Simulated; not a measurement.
Results of PBEsol+SOC (PAW) for 1T (CdI2-type) ZrTe2.

Input:

Input:
```yaml
crystal:
  lattice:
    - [3.8718617407, 0.0, 0.0]
    - [-1.9359308704, 3.3531306274, 0.0]
    - [0.0, 0.0, 6.5942006649]
  atoms:
    - { symbol: Zr, position: [0.0, 0.0, 0.0] }
    - { symbol: Te, position: [0.3333333333, 0.6666666667, 0.2752950302] }
    - { symbol: Te, position: [0.6666666667, 0.3333333333, 0.7247049698] }
basis:
  ecutwfc: 520
  ecutrho_ratio: 4
  xc_grid: 2
kpoints:
  mp_grid: { grid: [18, 18, 8] }
hamiltonian:
  xc: pbesol
  dispersion: none
  pseudopotentials: { kind: paw }
scf:
  occupations: { method: fermi_dirac, width: 0.05 }
  convergence: { dr2_threshold: 0.0000000003 }
output:
  forces: true
  stress: true
  eigenvalues: true
magnetization:
  noncollinear: true
  spin_orbit: true
```

Excerpt of the program's output:

```
Crystal: 3 atoms, lattice volume = 85.612 Å³
Basis set: ecut = 520 eV, 2311 PW (Γ), exchange–correlation on 60×60×100 points (8 copies of the dense FFT grid, shifted against one another)
Bands: 54, of which v1, the nominal top of the filled ones, is band 44 counted from 1 (43 counted from 0)
Symmetry: 12 space group operations + 12 with time reversal
k-points: 266 of 2592
Initial density: superposition of atomic densities (chi_scale 0.1, normalization cell, long waves kept (reshape's long-wave potential 0.06 eV rms))
Functional: x = pbesol(κ = 0.804, μ = 0.12345679012345678), c = pbesol(β = 0.046)
spin=Noncollinear: Kerker preconditioning applied to the charge; magnetization (m_x, m_y, m_z) channels mix plain (no charge-response kernel on spin).
SCF 1 converged in 13 iterations: F = -17940.493952 eV  dr2 = 1.10e-11
SCF converged after 13 iterations
Free energy (F): -17940.493952 eV
Internal energy: -17940.485055 eV  (E = F + TS)
E sigma→0 (E₀):  -17940.489503 eV
Fermi energy:    10.611133 eV
--- Forces (eV/Å), atoms counted from 1 ---
  atom   1  Zr    -0.00000000     0.00000000     0.00000000
  atom   2  Te     0.00000000    -0.00000000     0.00033599
  atom   3  Te     0.00000000     0.00000000    -0.00033599
--- Stress (GPa, compression-positive) ---
        0.001919      -0.000000      -0.000000
       -0.000000       0.001919       0.000000
       -0.000000       0.000000      -0.008312
  P = ⅓ Tr σ = -0.0015 GPa (-0.015 kbar)
```

The PAW data were made under PBE.

Note: the cell comes from a level without a dispersion term, which matters for the spacing of layers, chains or molecules.
